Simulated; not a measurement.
Basis-set extrapolation for C₂H₅F₂NO (`CNC(O)(F)F`) (PBE0-D4/def2-TZVP geometry, frozen core). Multiplicity 1, RHF reference.

|  | def2-TZVPP | def2-QZVPP |
| --- | --- | --- |
| HF | -407.029165 | -407.047222 |
| MP2 correlation | -1.279926 | -1.385000 |
| CCSD(T) correlation | -1.348812 | not run |

Energies in hartree. Use E(X) = E(∞) + A·exp(−7.88·√X) for Hartree–Fock and E(X) = E(∞) + B·X^(−2.97) for correlation, with X = 3 and 4, and add CCSD(T) minus MP2 of the smaller set to the MP2 limit.

Task: What is the CCSD(T) energy at the basis-set limit?

Result: HF limit: -407.047222 + (-0.018057) × 0.13774 = -407.04971. MP2 limit: -1.385000 + (-0.105074) × 0.74074 = -1.46283. Higher-order term: -1.348812 − (-1.279926) = -0.06889. Total: -408.58143 hartree, 127.7 kcal/mol below CCSD(T)/def2-TZVPP.

Wall times of runs on this molecule (11 atoms): PBE0-D4/def2-TZVPP single point, 3.2 s; CCSD(T)/def2-TZVPP single point, 5.2 min. They ran on 4 threads of Arm Neoverse V1. The hosts were shared, so the times are rough. The program was a development build.
